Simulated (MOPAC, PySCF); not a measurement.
Isomers of C4H6. All species are isolated molecules in the gas phase. One relaxed conformer stands for each flexible species; it need not be the lowest. Strings in code marks are SMILES.

Quantity: electronic energy of isomers of C4H6 relative to `C=CC=C` (C–C–C–C torsion 180°), in kcal/mol. Semi-empirical values (MOPAC) are differences of heats of formation.

Level 1: PBE-D3(BJ)/def2-TZVP // B3LYP-D3(BJ)/def2-TZVP (PySCF)
Level 2: B3LYP/6-311+G** // B3LYP-D3(BJ)/def2-TZVP (PySCF)
Level 3: PBE/6-31G* // B3LYP-D3(BJ)/def2-TZVP (PySCF)
Level 4: AM1 // B3LYP-D3(BJ)/def2-TZVP (MOPAC)

```tsv
species	level 1	level 2	level 3	level 4
`CC1C=C1`	32.4	36.7	___	39.4
`CC#CC`	___	___	8.50	4.43
`C=C=CC`	10.1	10.9	9.37	8.10
`C1=CCC1`	___	14.8	7.42	16.2
`C1[C@H]2C[C@@H]12`	22.9	31.2	19.7	51.9
`C=C1CC1`	16.0	___	14.5	18.2
`C#CCC`	16.1	15.0	___	___
```

Question: Complete the blanks.

Answer: 
- `CC1C=C1`, level 3: 30.7
- `CC#CC`, level 1: 9.32
- `CC#CC`, level 2: 8.77
- `C1=CCC1`, level 1: 10.3
- `C=C1CC1`, level 2: 20.4
- `C#CCC`, level 3: 16.5
- `C#CCC`, level 4: 9.03
